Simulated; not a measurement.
**Zinc-blende HgS (metastable phase): band gap by level of theory**

No measured value is used here.

| level (code) | value (eV) | cell (Å³/atom) |
|---|---|---|
| LDA+SOC | 0.04 (indirect) | 24.91 |
| BLYP | 0.00 | 24.91 |
| PBEsol+SOC | 0.04 (indirect) | 24.91 |
| revPBE | 0.00 | 27.73 |
| PBE-D3(BJ) | 0.00 | 25.86 |
| PBE-D4 | 0.00 | 25.86 |
| PBEsol-D3(BJ) | 0.00 | 24.62 |
| rVV10 | 0.00 | 27.17 |
| HSE06+SOC | 0.38 (direct) | 24.91 |
| LC-ωPBE | 5.02 | 24.72 |
| Hartree–Fock | 6.53 | 24.91 |

Computed values are for a static lattice. Levels without +SOC have no spin–orbit coupling; in this crystal it opens the small gaps of LDA and PBEsol. These are inverted gaps: the Hg s-like level at Γ lies below the S p-like ones, so they aren't ordinary semiconductor gaps. A gap of zero means that the bands touch or overlap; how far they overlap is not shown.  revPBE: the cell is over a tenth larger than the published one: this is the level's own overestimate, as both cells are zinc blende. Values are at the level's own relaxed cell; LDA+SOC, BLYP, PBEsol+SOC, HSE06+SOC and Hartree–Fock at the published cell. Cutoffs and k meshes differ between the levels. The program's density-functional and Hartree–Fock values are scalar-relativistic unless marked +SOC, with PAW data made under PBE.

The program is a code for electronic structure.
